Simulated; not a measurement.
Rock-salt RbF was calculated with RPBE (PAW).

Numerical settings: plane-wave cutoff 520 eV, 10×10×10 k mesh, Fermi–Dirac smearing 0.01 eV, scalar-relativistic PAW data made under PBE.

On both sides of the equilibrium volume: at 25.482 Å³/atom the pressure is 0.40 GPa and the direct gap at Γ 5.521 eV; at 26.522 Å³/atom they are -0.36 GPa and 5.343 eV. The fitted bulk modulus is 18.8 GPa.

Question: Work out the volume deformation potential of this gap and its pressure coefficient, in two ways.

Answer: a_V = dE_g/d ln V = (5.343 − 5.521)/ln(26.522/25.482) = -4.45 eV. Since dP = −B d ln V, dE_g/dP = −a_V/B = 237 meV/GPa. Straight from the pressures: (5.521 − 5.343)/(0.40 − (-0.36)) = 234 meV/GPa. At this level and over this range the gap at Γ widens under pressure.

Spin–orbit coupling is not included.

Note: the cell is over a tenth larger than the published one: the level's own overestimate first of all, though another phase or state, or a fault of the published cell, is possible.
